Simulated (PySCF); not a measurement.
Ionisation of diethyl ether

Molecule: diethyl ether, `CCOCC` (C4H10O). Numbering: `[CH3:1][CH2:2][O:3][CH2:4][CH3:5]`

Level of theory: B3LYP-D3(BJ)/ma-def2-TZVP single points in PySCF, grid level 2; every species was optimised with PBE0-D3(BJ)/def2-SVP. The prefix ma- adds one diffuse s and one diffuse p function on all atoms but H. Zero-point and thermal terms (298.15 K, 1 bar) come from unscaled PBE0-D3(BJ)/def2-SVP harmonic frequencies, with soft modes damped to free rotors in the entropy.

Frontier levels of the parent: HOMO -7.10 eV, LUMO -0.10 eV.

Oxidation to the radical cation:
- Vertical ionisation energy (electronic): 9.51 eV
- Adiabatic ionisation energy (with zero-point energy): 9.16 eV
- Adiabatic, electronic part: 9.27 eV
- Vertical gap at the product's structure: 8.97 eV
- Inner reorganisation energy (four-point): 548 meV
- Relaxation of product / of parent: 245 / 303 meV
- ⟨S²⟩ of the product: 0.754
- Largest spin populations: O3 0.64, H (on C4) 0.10, H (on C2) 0.09
- Largest changes of atomic charge: O3 0.37, H (on C2) 0.12, H (on C4) 0.09
- Distances that move most (Å): C4–H 1.101 → 1.124; C2–H 1.109 → 1.122; C4–C5 1.519 → 1.506; C2–H 1.111 → 1.104

Measured values (NIST Chemistry WebBook, evaluated or the median of agreeing entries): vertical ionisation energy 9.63 eV (computed 9.51, difference -0.12); adiabatic ionisation energy 9.51 eV (computed 9.16, difference -0.35).

Time and hardware: the PySCF run behind this (15 atoms in its input) took 25 min (wall time) on one thread of Arm Neoverse N1, with a peak memory of 0.71 GiB. The host was shared, so the time is rough.
